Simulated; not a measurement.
A series of substituents X on one scaffold: formyl-X. Gas-phase values, no solvent. One relaxed conformer stands for each flexible species; it need not be the lowest. Strings in code marks are SMILES.

Quantity: vertical ionisation energy (energy after one electron is removed minus that of the parent at the parent's geometry), in eV.

Case: `CCC=O` (C–C–C–O torsion 124°). Geometry of `O=CCC` (neutral, multiplicity 1, Å):

```xyz
10

C      1.1113    -0.2865    -0.1987
C     -0.1067     0.6050     0.0657
C     -1.3617    -0.2098     0.2223
O     -2.0972    -0.1745     1.1736
H      1.9995     0.3191    -0.3799
H      1.3124    -0.9351     0.6552
H      0.9554    -0.9208    -1.0739
H     -0.2590     1.2737    -0.7898
H      0.0262     1.2200     0.9562
H     -1.5802    -0.8912    -0.6307
```

Task: Estimate the vertical ionisation energy (energy after one electron is removed minus that of the parent at the parent's geometry) that frozen-core CCSD(T)/cc-pVTZ // B3LYP-D3(BJ)/def2-TZVP returns for this input.

Result: 9.96 eV.
